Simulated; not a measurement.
# BClH3N: molecular dynamics

The plan is to follow the molecule's vibrations and see whether its bonds hold. The start is relaxed first. Runs: 100 steps of 1 fs under a Langevin thermostat at 500 K; 100 steps of 0.5 fs under a Nosé-Hoover thermostat at 1000 K; 100 steps of 0.5 fs under a Nosé-Hoover thermostat at 200 K. SMILES of the start: NBCl.

Program: an electronic-structure code. Level of theory: RKS LDA/def2-SVP. These are calculated values, not measurements.

### 1 The starting structure

Bond lengths: B1–N2 1.550 Å, N2–H3 1.060 Å, N2–H4 1.060 Å, B1–Cl5 1.860 Å, B1–H6 1.190 Å. Angles: B1–N2–H3 120.0°, B1–N2–H4 120.0°, H3–N2–H4 120.0°, N2–B1–Cl5 120.0°, N2–B1–H6 120.0°, Cl5–B1–H6 120.0°.

Structure file:

```xyz
6

B     0.0000    0.0000    0.0000
N     0.0000    0.0000    1.5500
H    -0.8770   -0.2713    2.0800
H     0.8770    0.2713    2.0800
Cl    1.6108    0.0000   -0.9300
H    -1.0305    0.0000   -0.5950
```

### 2 Preparing the start

Input file input.yaml:

```yaml
crystal:
  periodic: [false, false, false]
  atoms:
    - { symbol: B, position_ang: [0.0, 0.0, 0.0] }
    - { symbol: "N", position_ang: [0.0, 0.0, 1.55] }
    - { symbol: H, position_ang: [-0.877, -0.2713, 2.08] }
    - { symbol: H, position_ang: [0.877, 0.2713, 2.08] }
    - { symbol: Cl, position_ang: [1.6108, 0.0, -0.93] }
    - { symbol: H, position_ang: [-1.0305, 0.0, -0.595] }
basis:
  gaussian: { orbitals: def2-SVP }
hamiltonian:
  xc: lda
relax:
  f_tol: 0.02
  max_steps: 40
```

Command:

```sh
$ dft run input.yaml --threads 1 --pin off --max-ram 2048MiB --backend cpu --events-out ev --progress --plain --runs-dir out
```

Standard output, cut to the lines that bear on the results:

```text
Warning: RAYON_NUM_THREADS=1 ignored (pool sized by the plan → 1); use --threads N
[...]
Functional definition: SPW92
[...]
695 factors; their error is unknown
[...]
mean field -14672.88812587 eV, -539.2186929850 hartree, gradient 1.5e-5 eV, S^2 0.000000; 0 other end points of the search recorded, 0 dependent functions left out
[...]
reference -14672.88815262 eV, -539.2186939679 hartree; 16, 16 occupied and 45, 45 virtual orbitals, 695 factors
relax step   1: F+E_penalty+E_count = -14672.88812587 eV  Δ(F+E_penalty+E_count) = +0.000e0 eV  max|allowed force component| = 3.986e0 eV/Å  Δτ_max = 0.0000 Å  (25 SCF iters, accepted)
[...]
relax step   6: F+E_penalty+E_count = -14673.62100425 eV  Δ(F+E_penalty+E_count) = -6.601e-4 eV  max|allowed force component| = 2.149e-2 eV/Å  Δτ_max = 0.0146 Å  (27 SCF iters, accepted)
[...]
relax step   7: F+E_penalty+E_count = -14673.62107715 eV  Δ(F+E_penalty+E_count) = -7.290e-5 eV  max|allowed force component| = 1.142e-2 eV/Å  Δτ_max = 0.0033 Å  (21 SCF iters, accepted)
695 factors; their error is unknown
[...]
mean field -14673.62107715 eV, -539.2456284475 hartree, gradient 8.8e-6 eV, S^2 0.000000; 1 other end points of the search recorded, 0 dependent functions left out
[...]
reference -14673.62110353 eV, -539.2456294172 hartree; 16, 16 occupied and 45, 45 virtual orbitals, 695 factors
Total energy: -14673.62110353 eV, -539.2456294172 hartree
Atom 0 at     0.015780    -0.015324     0.072652 Å, force    -0.005556    -0.003219    -0.011420 eV/Å
Atom 1 at     0.017370     0.001588     1.456547 Å, force    -0.003522     0.000565     0.003760 eV/Å
Atom 2 at    -0.842286    -0.075569     2.004164 Å, force     0.003486     0.000502    -0.001551 eV/Å
Atom 3 at     0.875802     0.092048     2.007443 Å, force     0.001933     0.000047     0.001643 eV/Å
Atom 4 at     1.536464     0.121706    -0.804353 Å, force    -0.003397     0.000500     0.003628 eV/Å
Atom 5 at    -1.022830    -0.124449    -0.551453 Å, force     0.007057     0.001606     0.003941 eV/Å
Dipole moment:    -0.146339    -0.007320     0.561809 e Å
```

Run time: 6.2 s. Hardware: 1 thread of Arm Neoverse V2, shared host; peak memory 0.12 GiB.

The steps of the relaxation:

| step | energy from step 1 (eV) | largest force component (eV/Å) |
| --- | --- | --- |
| 1 | 0.0000 | 3.9859 |
| 2 | -0.6199 | 1.5890 |
| 3 | -0.6908 | 1.7055 |
| 4 | -0.7288 | 0.3178 |
| 5 | -0.7322 | 0.1142 |
| 6 | -0.7329 | 0.0215 |
| 7 | -0.7330 | 0.0114 |

Step 1 is the start.

After: Bond lengths: B1–N2 1.384 Å, N2–H3 1.022 Å, N2–H4 1.024 Å, B1–Cl5 1.761 Å, B1–H6 1.217 Å. Angles: B1–N2–H3 122.3°, B1–N2–H4 122.7°, H3–N2–H4 115.1°, N2–B1–Cl5 119.7°, N2–B1–H6 121.0°, Cl5–B1–H6 119.3°.

### 3 Run 1

100 steps of 1 fs under a Langevin thermostat at 500 K, from the relaxed start.

Input file input.yaml:

```yaml
crystal:
  periodic: [false, false, false]
  atoms:
    - { symbol: B, position_ang: [0.01578, -0.015324, 0.072652] }
    - { symbol: "N", position_ang: [0.01737, 0.001588, 1.456547] }
    - { symbol: H, position_ang: [-0.842286, -0.075569, 2.004164] }
    - { symbol: H, position_ang: [0.875802, 0.092048, 2.007443] }
    - { symbol: Cl, position_ang: [1.536464, 0.121706, -0.804353] }
    - { symbol: H, position_ang: [-1.02283, -0.124449, -0.551453] }
basis:
  gaussian: { orbitals: def2-SVP }
hamiltonian:
  xc: lda
md:
  timestep: 1.0
  n_steps: 100
  ensemble: nvt_langevin
  temperature: 500.0
  initial_velocities: maxwell_boltzmann
  seed: 549097
  friction: 0.005
```

Command:

```sh
$ dft run input.yaml --threads 1 --pin off --max-ram 2048MiB --backend cpu --events-out ev --progress --plain --runs-dir out
```

Standard output, cut to the lines that bear on the results:

```text
Warning: RAYON_NUM_THREADS=1 ignored (pool sized by the plan → 1); use --threads N
[...]
Functional definition: SPW92
[...]
695 factors; their error is unknown
[...]
mean field -14673.62107685 eV, -539.2456284366 hartree, gradient 9.6e-6 eV, S^2 0.000000; 0 other end points of the search recorded, 0 dependent functions left out
[...]
reference -14673.62110318 eV, -539.2456294043 hartree; 16, 16 occupied and 45, 45 virtual orbitals, 695 factors
md step     0: t =     0.00 fs  T =   416.7 K  F+E_penalty+E_count = -14673.62107685 eV  E_kin = 0.323150 eV  (25 SCF iters)
[...]
md step    12: t =    12.00 fs  T =   281.9 K  F+E_penalty+E_count = -14673.52429291 eV  E_kin = 0.218601 eV  (27 SCF iters)
[...]
md step    24: t =    24.00 fs  T =   349.8 K  F+E_penalty+E_count = -14673.53020151 eV  E_kin = 0.271324 eV  (27 SCF iters)
[...]
md step    36: t =    36.00 fs  T =   294.5 K  F+E_penalty+E_count = -14673.48569727 eV  E_kin = 0.228381 eV  (27 SCF iters)
[...]
md step    48: t =    48.00 fs  T =   306.4 K  F+E_penalty+E_count = -14673.49943527 eV  E_kin = 0.237604 eV  (27 SCF iters)
md step    49: t =    49.00 fs  T =   272.0 K  F+E_penalty+E_count = -14673.47332286 eV  E_kin = 0.210963 eV  (27 SCF iters)
```

### 4 More of the same log: dynamics from the start

Output, continued, cut to the lines that bear on the results:

```text
md step    50: t =    50.00 fs  T =   245.0 K  F+E_penalty+E_count = -14673.45887215 eV  E_kin = 0.189978 eV  (27 SCF iters)
[...]
md step    62: t =    62.00 fs  T =   242.3 K  F+E_penalty+E_count = -14673.51581246 eV  E_kin = 0.187897 eV  (27 SCF iters)
[...]
md step    74: t =    74.00 fs  T =   339.1 K  F+E_penalty+E_count = -14673.55864860 eV  E_kin = 0.263003 eV  (27 SCF iters)
[...]
md step    86: t =    86.00 fs  T =   238.1 K  F+E_penalty+E_count = -14673.50318293 eV  E_kin = 0.184641 eV  (27 SCF iters)
[...]
md step    98: t =    98.00 fs  T =   344.1 K  F+E_penalty+E_count = -14673.57779194 eV  E_kin = 0.266874 eV  (27 SCF iters)
[...]
md step    99: t =    99.00 fs  T =   365.7 K  F+E_penalty+E_count = -14673.58848422 eV  E_kin = 0.283645 eV  (26 SCF iters)
[...]
md step   100: t =   100.00 fs  T =   355.2 K  F+E_penalty+E_count = -14673.57082553 eV  E_kin = 0.275484 eV  (25 SCF iters)
Total energy: -14673.57085165 eV, -539.2437826946 hartree
Atom 0 at     0.171886     0.714736    -0.122606 Å, force    -0.588127    -0.341141     0.725063 eV/Å
Atom 1 at    -0.308355     0.297014     1.118516 Å, force     1.523208    -0.357749    -0.682904 eV/Å
Atom 2 at    -1.205515     0.482340     1.498917 Å, force    -1.372749     0.397014     0.329714 eV/Å
Atom 3 at     0.254821    -0.323097     1.707125 Å, force     0.113191     0.049470     0.061462 eV/Å
Atom 4 at     1.777118     0.248804    -0.600443 Å, force     0.460164    -0.078867    -0.187200 eV/Å
Atom 5 at    -0.537625     1.329726    -0.868986 Å, force    -0.135687     0.331273    -0.246135 eV/Å
Dipole moment:    -0.293439    -0.118924     0.446066 e Å
```

Run time: 62 s. Hardware: 1 thread of Arm Neoverse V2, shared host; peak memory 0.096 GiB.

### 5 Frames and traces

One step in 8; energies are changes from step 0:

| time (fs) | T (K) | potential energy change (meV/atom) |
| --- | --- | --- |
| 0.0 | 417 | 0.0 |
| 8.0 | 169 | 21.6 |
| 16.0 | 263 | 24.9 |
| 24.0 | 350 | 15.1 |
| 32.0 | 338 | 16.2 |
| 40.0 | 332 | 23.0 |
| 48.0 | 306 | 20.3 |
| 56.0 | 349 | 11.6 |
| 64.0 | 294 | 15.3 |
| 72.0 | 274 | 19.7 |
| 80.0 | 318 | 12.2 |
| 88.0 | 271 | 18.8 |
| 96.0 | 285 | 17.3 |
| 100.0 | 355 | 8.4 |

time (fs), T (K) and a bar:
```
      0.0        417 ###########################
      4.0        218 #
      9.0        209 
     13.0        270 ########
     17.0        279 #########
     22.0        363 ####################
     26.0        249 #####
     30.0        280 #########
     35.0        334 ################
     39.0        300 ############
     43.0        439 ##############################
     48.0        306 #############
     52.0        277 #########
     57.0        308 #############
     61.0        253 ######
     65.0        282 #########
     70.0        261 #######
     74.0        339 #################
     78.0        316 ##############
     83.0        261 #######
     87.0        247 #####
     91.0        215 #
     96.0        285 ##########
    100.0        355 ###################
```

### 6 Positions and forces

Positions (Å) and forces (eV/Å):

```xyz
6
time_fs=12.0 T=282 dE=0.0968
B    -0.015    0.046    0.058    0.351    0.548   -0.110
N    -0.041   -0.004    1.445   -0.383   -0.677    1.167
H    -0.910   -0.163    2.024    0.876    0.360   -0.953
H     0.805   -0.123    2.034   -0.277    0.119   -0.477
Cl    1.574    0.116   -0.798   -0.903   -0.112    0.446
H    -1.077    0.192   -0.544    0.336   -0.238   -0.072
6
time_fs=25.0 T=298 dE=0.1258
B     0.037    0.193    0.027   -0.295   -0.585    0.567
N    -0.102   -0.043    1.419    1.474    0.427   -2.509
H    -1.005    0.043    1.843   -0.590   -0.048    0.809
H     0.779   -0.184    1.933   -0.548   -0.001    0.410
Cl    1.603    0.107   -0.783    0.044    0.054    0.334
H    -0.901    0.337   -0.746   -0.086    0.153    0.389
6
time_fs=38.0 T=289 dE=0.1441
B     0.074    0.287    0.016   -0.129   -0.054   -1.819
N    -0.123   -0.038    1.310   -0.645    0.123    2.151
H    -0.991    0.118    1.825   -0.527    0.027   -0.514
H     0.565   -0.169    2.036    1.103   -0.340    0.061
Cl    1.654    0.128   -0.750   -0.015    0.122    0.106
H    -0.901    0.559   -0.673    0.213    0.120    0.015
6
time_fs=50.0 T=245 dE=0.1622
B     0.098    0.365   -0.053   -0.046    0.146    1.663
N    -0.140    0.023    1.314   -0.657    0.257   -1.726
H    -1.159    0.045    1.590    1.486   -0.129    0.303
H     0.620   -0.372    1.903   -0.864    0.114   -0.147
Cl    1.700    0.163   -0.724    0.189   -0.083   -0.095
H    -0.744    0.947   -0.716   -0.109   -0.305    0.002
6
time_fs=62.0 T=242 dE=0.1053
B     0.106    0.463   -0.025    0.669    0.359   -1.261
N    -0.192    0.088    1.246    1.328   -1.522    1.187
H    -1.101    0.044    1.658   -1.126    0.302    0.208
H     0.453   -0.559    1.750   -0.190    0.644   -0.260
Cl    1.736    0.194   -0.706   -0.434    0.007    0.297
H    -0.702    0.995   -0.737   -0.248    0.211   -0.172
6
time_fs=75.0 T=355 dE=0.0575
B     0.110    0.595   -0.076    0.470   -0.986    0.880
N    -0.200    0.118    1.204   -1.479    1.115   -0.860
H    -1.137    0.305    1.622    0.764   -0.239   -0.266
H     0.447   -0.379    1.786    0.658   -0.453    0.580
Cl    1.746    0.234   -0.670   -0.344    0.245   -0.079
H    -0.738    1.114   -0.751   -0.069    0.318   -0.255
6
time_fs=88.0 T=271 dE=0.1128
B     0.158    0.648   -0.091    0.328    0.057    0.491
N    -0.244    0.203    1.154   -0.005    0.018    0.973
H    -1.169    0.434    1.559    0.559   -0.091   -0.170
H     0.471   -0.146    1.837   -0.789    0.017   -0.647
Cl    1.760    0.253   -0.636    0.657   -0.195   -0.216
H    -0.453    1.399   -0.776   -0.749    0.194   -0.431
6
time_fs=100.0 T=355 dE=0.0503
B     0.172    0.715   -0.123   -0.588   -0.341    0.725
N    -0.308    0.297    1.119    1.523   -0.358   -0.683
H    -1.206    0.482    1.499   -1.373    0.397    0.330
H     0.255   -0.323    1.707    0.113    0.050    0.061
Cl    1.777    0.249   -0.600    0.460   -0.079   -0.187
H    -0.538    1.330   -0.869   -0.136    0.331   -0.246
```

Reading of run 1. Against a set 500 K the second half averages 281 K with a spread of 42 K; 16 meV/atom has gone into potential energy, and a thermostat that acts over some 200 fs has not made it up in 100 fs. The bonds all hold.

### 7 Run 2

100 steps of 0.5 fs under a Nosé-Hoover thermostat at 1000 K, from the relaxed start.

Edit input.yaml of step 3 so:

```diff
@@ -14,8 +14,8 @@
 md:
-  timestep: 1.0
+  timestep: 0.5
   n_steps: 100
-  ensemble: nvt_langevin
-  temperature: 500.0
+  ensemble: nvt_nose_hoover
+  temperature: 1000.0
   initial_velocities: maxwell_boltzmann
-  seed: 549097
-  friction: 0.005
+  seed: 556088
+  nose_hoover: { tau: 20.0, chain_length: 5 }
```

Command:

```sh
$ dft run input.yaml --threads 1 --pin off --max-ram 2048MiB --backend cpu --events-out ev --progress --plain --runs-dir out
```

Standard output, cut to the lines that bear on the results:

```text
Warning: RAYON_NUM_THREADS=1 ignored (pool sized by the plan → 1); use --threads N
[...]
Functional definition: SPW92
[...]
695 factors; their error is unknown
[...]
mean field -14673.62107685 eV, -539.2456284366 hartree, gradient 9.6e-6 eV, S^2 0.000000; 0 other end points of the search recorded, 0 dependent functions left out
[...]
reference -14673.62110318 eV, -539.2456294043 hartree; 16, 16 occupied and 45, 45 virtual orbitals, 695 factors
md step     0: t =     0.00 fs  T =  1000.0 K  F+E_penalty+E_count = -14673.62107685 eV  E_kin = 0.517040 eV  conserved = -14673.10403685 eV  (25 SCF iters)
[...]
md step    12: t =     6.00 fs  T =   573.0 K  F+E_penalty+E_count = -14673.39290562 eV  E_kin = 0.296277 eV  conserved = -14673.10252657 eV  (27 SCF iters)
[...]
md step    24: t =    12.00 fs  T =   415.4 K  F+E_penalty+E_count = -14673.29009269 eV  E_kin = 0.214785 eV  conserved = -14673.10196684 eV  (28 SCF iters)
[...]
md step    36: t =    18.00 fs  T =   566.3 K  F+E_penalty+E_count = -14673.31559522 eV  E_kin = 0.292811 eV  conserved = -14673.10319367 eV  (27 SCF iters)
[...]
md step    48: t =    24.00 fs  T =   609.8 K  F+E_penalty+E_count = -14673.24036771 eV  E_kin = 0.315291 eV  conserved = -14673.10184361 eV  (27 SCF iters)
md step    49: t =    24.50 fs  T =   627.7 K  F+E_penalty+E_count = -14673.23899650 eV  E_kin = 0.324548 eV  conserved = -14673.10154335 eV  (27 SCF iters)
```

### 8 More of the same log: dynamics from the start

The log, continued, cut to the lines that bear on the results:

```text
md step    50: t =    25.00 fs  T =   651.7 K  F+E_penalty+E_count = -14673.24061536 eV  E_kin = 0.336947 eV  conserved = -14673.10141927 eV  (27 SCF iters)
[...]
md step    62: t =    31.00 fs  T =   872.2 K  F+E_penalty+E_count = -14673.22907434 eV  E_kin = 0.450962 eV  conserved = -14673.10198169 eV  (27 SCF iters)
[...]
md step    74: t =    37.00 fs  T =   942.4 K  F+E_penalty+E_count = -14673.18040067 eV  E_kin = 0.487271 eV  conserved = -14673.10158365 eV  (27 SCF iters)
[...]
md step    86: t =    43.00 fs  T =  1017.3 K  F+E_penalty+E_count = -14673.16693974 eV  E_kin = 0.525966 eV  conserved = -14673.10046362 eV  (27 SCF iters)
[...]
md step    98: t =    49.00 fs  T =   791.2 K  F+E_penalty+E_count = -14673.02134516 eV  E_kin = 0.409102 eV  conserved = -14673.09824331 eV  (27 SCF iters)
[...]
md step    99: t =    49.50 fs  T =   829.7 K  F+E_penalty+E_count = -14673.04027363 eV  E_kin = 0.429005 eV  conserved = -14673.09872578 eV  (27 SCF iters)
[...]
md step   100: t =    50.00 fs  T =   927.5 K  F+E_penalty+E_count = -14673.09052604 eV  E_kin = 0.479559 eV  conserved = -14673.10007413 eV  (26 SCF iters)
Total energy: -14673.09055212 eV, -539.2261320125 hartree
Atom 0 at     0.085389     0.031017     0.117417 Å, force    -2.292636    -1.925884    -2.495809 eV/Å
Atom 1 at    -0.034060     0.044547     1.469517 Å, force     3.420383     0.379819     1.059954 eV/Å
Atom 2 at    -0.789911    -0.423169     1.876050 Å, force    -2.000103    -0.825415     0.957020 eV/Å
Atom 3 at     0.858772    -0.170516     1.993789 Å, force    -0.918363     0.742774    -0.284630 eV/Å
Atom 4 at     1.531921     0.117842    -0.818828 Å, force     0.785549     0.448642    -0.029826 eV/Å
Atom 5 at    -0.930234    -0.472323    -0.560918 Å, force     1.005170     1.180064     0.793291 eV/Å
Dipole moment:    -0.041147    -0.161565     0.504135 e Å
```

It took 62 s on 1 thread of Arm Neoverse V2, shared host; peak memory 0.097 GiB.

### 9 Frames and traces

One step in 8; energies are changes from step 0:

| time (fs) | T (K) | potential energy change (meV/atom) | conserved energy change (meV/atom) |
| --- | --- | --- | --- |
| 0.0 | 1000 | 0.0 | 0.00 |
| 4.0 | 698 | 26.6 | 0.19 |
| 8.0 | 402 | 53.7 | 0.35 |
| 12.0 | 415 | 55.2 | 0.34 |
| 16.0 | 341 | 67.3 | 0.54 |
| 20.0 | 517 | 60.8 | 0.38 |
| 24.0 | 610 | 63.5 | 0.37 |
| 28.0 | 731 | 68.1 | 0.34 |
| 32.0 | 1013 | 56.5 | 0.13 |
| 36.0 | 709 | 92.1 | 0.71 |
| 40.0 | 1020 | 72.1 | 0.63 |
| 44.0 | 1070 | 72.1 | 0.58 |
| 48.0 | 915 | 88.5 | 0.65 |
| 50.0 | 928 | 88.4 | 0.66 |

time (fs), T (K) and a bar:
```
      0.0       1000 #######################
      2.0        752 ##############
      4.5        698 #############
      6.5        510 ######
      8.5        397 ##
     11.0        352 
     13.0        523 ######
     15.0        419 ##
     17.5        492 #####
     19.5        579 ########
     21.5        434 ###
     24.0        610 #########
     26.0        724 #############
     28.5        682 ############
     30.5        763 ###############
     32.5        999 #######################
     35.0        609 #########
     37.0        942 #####################
     39.0       1090 ###########################
     41.5       1005 ########################
     43.5       1039 #########################
     45.5       1180 ##############################
     48.0        915 ####################
     50.0        928 #####################
```

### 10 Frames from the trajectory

Positions (Å) and forces (eV/Å):

```xyz
6
time_fs=6.0 T=573 dE=0.2282
B    -0.006    0.003    0.036    0.343   -0.574    0.291
N     0.071   -0.029    1.425   -2.987    0.791    1.029
H    -0.801    0.173    2.011    1.065   -0.677   -1.035
H     0.862    0.180    2.015    0.967    0.064   -0.102
Cl    1.520    0.121   -0.777    0.775    0.121   -0.657
H    -0.972   -0.213   -0.681   -0.163    0.275    0.473
6
time_fs=12.5 T=473 dE=0.3037
B    -0.016    0.004    0.010   -0.143   -0.785    0.698
N     0.091   -0.043    1.407    0.981    0.697   -0.509
H    -0.714    0.267    1.902   -1.254    0.051    1.141
H     0.993    0.255    1.863   -0.947   -0.433   -0.569
Cl    1.510    0.122   -0.755    1.263    0.151   -1.239
H    -1.014   -0.210   -0.681    0.100    0.319    0.478
6
time_fs=19.0 T=617 dE=0.2954
B    -0.024   -0.024    0.011   -1.004   -0.197    0.187
N     0.091   -0.034    1.385    0.315    0.428   -0.203
H    -0.701    0.235    1.955   -0.183   -0.063    0.661
H     1.053    0.257    1.626   -0.444   -0.163    0.785
Cl    1.513    0.124   -0.745    0.933    0.005   -1.330
H    -1.117   -0.091   -0.547    0.385   -0.010   -0.100
6
time_fs=25.0 T=652 dE=0.3805
B    -0.055   -0.059    0.023   -0.949    0.671   -1.354
N     0.083   -0.008    1.363   -1.887    0.281    3.427
H    -0.631    0.108    2.164    1.114   -0.379   -1.821
H     1.022    0.213    1.644    0.946   -0.008    0.691
Cl    1.527    0.126   -0.748   -0.110   -0.186   -0.855
H    -1.195    0.009   -0.495    0.886   -0.380   -0.089
6
time_fs=31.0 T=872 dE=0.3920
B    -0.103   -0.079    0.013    2.227    1.172    1.087
N     0.069    0.029    1.395    2.100   -0.191   -0.303
H    -0.524   -0.116    2.169   -1.912   -0.201    0.996
H     1.038    0.097    1.813   -0.831   -0.068   -0.982
Cl    1.542    0.127   -0.761   -1.087   -0.312   -0.312
H    -1.147    0.018   -0.542   -0.497   -0.400   -0.486
6
time_fs=37.5 T=1044 dE=0.3931
B    -0.094   -0.064    0.029    0.794    0.842    0.309
N     0.057    0.059    1.453   -0.795   -1.196   -1.396
H    -0.671   -0.339    2.071    0.180    0.438   -0.119
H     1.016   -0.065    1.821   -0.330    0.218   -0.113
Cl    1.550    0.125   -0.781   -1.265   -0.219    0.118
H    -1.176   -0.117   -0.706    1.416   -0.082    1.200
6
time_fs=44.0 T=1070 dE=0.4324
B    -0.030   -0.012    0.071    1.974   -0.035    0.424
N     0.022    0.063    1.477   -3.406   -1.355   -1.097
H    -0.827   -0.468    1.908    1.957    1.273   -0.357
H     0.934   -0.154    1.816    1.125   -0.101    1.050
Cl    1.544    0.121   -0.802   -0.569    0.143    0.305
H    -0.923   -0.344   -0.616   -1.081    0.075   -0.325
6
time_fs=50.0 T=928 dE=0.5306
B     0.085    0.031    0.117   -2.293   -1.926   -2.496
N    -0.034    0.044    1.470    3.420    0.380    1.060
H    -0.790   -0.423    1.876   -2.000   -0.825    0.957
H     0.859   -0.171    1.994   -0.918    0.743   -0.285
Cl    1.532    0.118   -0.819    0.785    0.449   -0.030
H    -0.930   -0.472   -0.561    1.005    1.180    0.793
```

Reading of run 2. Against a set 1000 K the second half averages 902 K with a spread of 174 K. The conserved energy strays from its start by at most 0.97 meV/atom, 1.5 % of the mean kinetic energy, so a step of 0.5 fs is short enough over this time. The bonding pattern survives the run.

[end of part 1 of 2]
